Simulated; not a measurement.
Isomers of C$_{4}$H$_{5}$N, relaxed with PBE0-D4/def2-TZVP; electronic energies, one conformer each and not always the lowest. Functionals use def2-TZVPP; CBS adds triple-zeta CCSD(T) − MP2 to the MP2 limit of def2-TZVPP and def2-QZVPP.

(1) Order them by energy at frozen-core CCSD(T)/CBS, lowest first. (Best estimate.)
A. `CC=C=C=N`
B. `N#CC1CC1`
C. `c1cc[nH]c1`
D. `C=C=CN=C`
E. `C=C1CC1=N`
F. `C/C=C\C#N`
G. `C=CN1C=C1`

(2) How do MP2/CBS(def2), ωB97M-V, HF/CBS(def2), B2PLYP place them (kJ/mol, against `c1cc[nH]c1`)? (An estimate is asked.)

## Answers

(1) C (0.0 kJ/mol), F (46.7 kJ/mol), B (84.5 kJ/mol), A (214.8 kJ/mol), D (223.9 kJ/mol), E (258.6 kJ/mol), G (403.5 kJ/mol).

(2) The program gave:
```tsv
isomer	MP2/CBS(def2)	ωB97M-V	HF/CBS(def2)	B2PLYP
`C=C=CN=C`	260.4	228.8	198.8	217.5
`C/C=C\C#N`	66.2	56.5	12.3	41.6
`CC=C=C=N`	242.3	218.6	202.5	199.1
`C=CN1C=C1`	428.3	410.9	410.8	412.4
`N#CC1CC1`	94.5	86.5	55.1	82.8
`C=C1CC1=N`	284.8	258.4	248.3	254.9
```

Wall-clock times of runs on species here: PBE0-D4/def2-TZVP vibrational analysis (7 runs), 76 s to 3.2 min each. They ran on 2 to 4 threads of various AMD EPYC and Arm Neoverse processors (where recorded). Some shared hosts; development build.
